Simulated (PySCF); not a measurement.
Gas-phase reaction: 2 CH3CCl3 + C4H8 (1-butene) → 4 C2H3Cl + 2 HCl

Energies from PySCF (xtb for GFN2), thermal terms from the rigid-rotor harmonic-oscillator model, ideal gas at 1 bar. S°(298 K) at PBE0/def2-TZVP differs from the NASA 1993 table for C4H8 (1-butene) (-15 J/mol/K); whether the harmonic model or the table's entry is off was not settled. † marks an energy on the PBE0/def2-TZVP geometry and frequencies; other levels use their own. CCSD(T) freezes the core. All species are closed-shell singlets. B3LYP is the form with VWN-RPA correlation. CCSD(T) isn't extrapolated to the basis-set limit. The harmonic model lacks anharmonicity and excited electronic states, which grow with temperature; levels with a mode under 35 cm⁻¹ are left out. Internal rotation in CH3CCl3, C4H8 (1-butene) is treated as a harmonic vibration of one conformer, which makes the entropy rough.

ΔH° and ΔS° at 298 K: B3LYP/def2-TZVP† 120 kJ, 496 J/K; CCSD(T)/def2-SVP† 201 kJ, 496 J/K; GFN2-xTB 310 kJ, 483 J/K; PBE/def2-SVP 226 kJ, 494 J/K; PBE0/def2-SVP† 244 kJ, 496 J/K.

**Question.** With the heat capacities included, give log10 K (1 bar) at 800, 1000, 1200, 1800, 2500 K from B3LYP/def2-TZVP†, CCSD(T)/def2-SVP†, GFN2-xTB, PBE/def2-SVP, PBE0/def2-SVP†.

**Answer.** 
```json
[
 {"T (K)": "800", "B3LYP/def2-TZVP†": "18.0", "CCSD(T)/def2-SVP†": "12.6", "GFN2-xTB": "4.9", "PBE/def2-SVP": "11.0", "PBE0/def2-SVP†": "9.9"},
 {"T (K)": "1000", "B3LYP/def2-TZVP†": "19.4", "CCSD(T)/def2-SVP†": "15.1", "GFN2-xTB": "8.8", "PBE/def2-SVP": "13.8", "PBE0/def2-SVP†": "12.9"},
 {"T (K)": "1200", "B3LYP/def2-TZVP†": "20.3", "CCSD(T)/def2-SVP†": "16.8", "GFN2-xTB": "11.4", "PBE/def2-SVP": "15.6", "PBE0/def2-SVP†": "14.9"},
 {"T (K)": "1800", "B3LYP/def2-TZVP†": "21.6", "CCSD(T)/def2-SVP†": "19.3", "GFN2-xTB": "15.5", "PBE/def2-SVP": "18.5", "PBE0/def2-SVP†": "18.0"},
 {"T (K)": "2500", "B3LYP/def2-TZVP†": "22.2", "CCSD(T)/def2-SVP†": "20.5", "GFN2-xTB": "17.6", "PBE/def2-SVP": "19.8", "PBE0/def2-SVP†": "19.6"}
]
```
